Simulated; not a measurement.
Spectroscopic constants of NaCl, closed-shell singlet (the spin of the measured ground state).

| level | bond energy D_e (kcal/mol) | minus measured |
|---|---|---|
| SVWN5/def2-TZVPP | 103.31 | 5.42 |
| PBE/def2-TZVPP | 93.68 | -4.21 |
| r2SCAN/def2-TZVPP | 96.66 | -1.23 |
| B97M-V/def2-TZVPP | 96.67 | -1.22 |
| B3LYP/def2-TZVPP | 92.12 | -5.77 |
| PBE0/def2-TZVPP | 92.97 | -4.92 |
| BHLYP/def2-TZVPP | 90.42 | -7.47 |
| CAM-B3LYP/def2-TZVPP | 93.41 | -4.48 |
| wB97X-V/def2-TZVPP | 96.82 | -1.07 |
| wB97M-V/def2-TZVPP | 97.58 | -0.31 |
| B2PLYP/def2-TZVPP | 93.14 | -4.75 |
| CCSD/def2-TZVPP | 90.59 | -7.30 |
| CCSD/def2-QZVPP | 94.89 | -3.00 |
| CCSD(T)/def2-TZVPP | 92.13 | -5.76 |
| CCSD(T)/def2-QZVPP | 96.94 | -0.96 |

Measured: 97.89 kcal/mol (measured D0 [from 0 K enthalpies of formation in NIST CCCBDB] plus the zero-point energy at CCSD(T)/def2-QZVPP; spin–orbit terms not removed).

The rows run from 90.42 (BHLYP/def2-TZVPP) to 103.31 kcal/mol (SVWN5/def2-TZVPP). From def2-TZVPP to def2-QZVPP CCSD(T) changes by 4.81. The 11 functionals in def2-TZVPP without D3 or D4 span 12.89, from BHLYP to SVWN5.

D_e counts from the fitted minimum to each atom's lowest state at the same level, without counterpoise. The singlet is restricted.

Correlated levels freeze the inner cores; with def2 sets outer-core shells near the valence are correlated too.

The values were computed with an electronic-structure code (Gaussian basis) for Hartree–Fock, density functionals and correlated methods. Values without a source in brackets are computed.

The program is a first-principles code.
